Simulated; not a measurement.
Input file:

```yaml
crystal:
  periodic: [false, false, false]
  atoms:
    - {symbol: B, position_ang: [0.000000, -1.358854, -0.090412]}
    - {symbol: Si, position_ang: [0.000000, 0.218790, 1.056852]}
    - {symbol: Si, position_ang: [0.000000, 0.293674, -1.113422]}
    - {symbol: H, position_ang: [0.000000, 0.295418, 2.546020]}
basis:
  gaussian: {orbitals: 6-31G, fitting: {mean_field: def2-universal-jkfit}}
total_charge: 1
magnetization: {spin_polarized: true, initial_magnetization: 1}
hamiltonian: {xc: hf}
output: {forces: true, orbitals: {seedname: orbitals}}
```

```sh
$ dft run in.yaml --threads 1 --pin off --events-out ev --progress --plain --max-ram 2393MiB
```

Q: Roughly how long does this take on 1 thread of Arm Neoverse V1, shared host, and how much host memory?

A: 1.8 s wall and 0.17 GiB.

```
349 factors; integrals over basis functions are off by at most 7.3e-2 eV
mean field evaluation 1: about -16396.0153 eV, gradient 6.1e0 eV
mean field evaluation 2: about -16396.5325 eV, gradient 2.4e0 eV
mean field evaluation 4: about -16396.6926 eV, gradient 7.1e-1 eV
mean field evaluation 8: about -16396.7620 eV, gradient 3.4e-1 eV
mean field evaluation 16: about -16396.8431 eV, gradient 1.0e-1 eV
mean field evaluation 32: about -16396.8447 eV, gradient 1.5e-5 eV
mean field evaluation 64: about -16396.1375 eV, gradient 4.4e0 eV
mean field evaluation 96: about -16396.0494 eV, gradient 3.0e0 eV
mean field evaluation 128: about -16396.0881 eV, gradient 3.2e0 eV
mean field evaluation 160: about -16395.8624 eV, gradient 7.6e-1 eV
mean field evaluation 192: about -16395.7320 eV, gradient 2.1e0 eV
mean field evaluation 224: about -16396.8446 eV, gradient 1.6e-2 eV
mean field -16396.84465285 eV, -602.5729268119 hartree, gradient 8.7e-6 eV, S^2 1.101152; 6 other end points of the search recorded, 0 dependent functions left out
the calculation of the forces begins
reference -16396.84465285 eV, -602.5729268119 hartree; 17, 16 occupied and 20, 21 virtual orbitals, 349 factors
Total energy: -16396.84465285 eV, -602.5729268119 hartree
Atom 0 at     0.000000    -1.358854    -0.090412 Å, force     0.000000    -0.005377    -0.790225 eV/Å
Atom 1 at     0.000000     0.218790     1.056852 Å, force    -0.000000    -0.148603     3.375602 eV/Å
Atom 2 at     0.000000     0.293674    -1.113422 Å, force    -0.000000    -0.223255    -2.226057 eV/Å
Atom 3 at     0.000000     0.295418     2.546020 Å, force     0.000000     0.377235    -0.359319 eV/Å
Dipole moment:     0.000000     0.097927     0.013079 e Å
```

Forces (eV/Å):
```
B    0.000 -0.005 -0.790
Si   0.000 -0.149  3.376
Si   0.000 -0.223 -2.226
H    0.000  0.377 -0.359
```
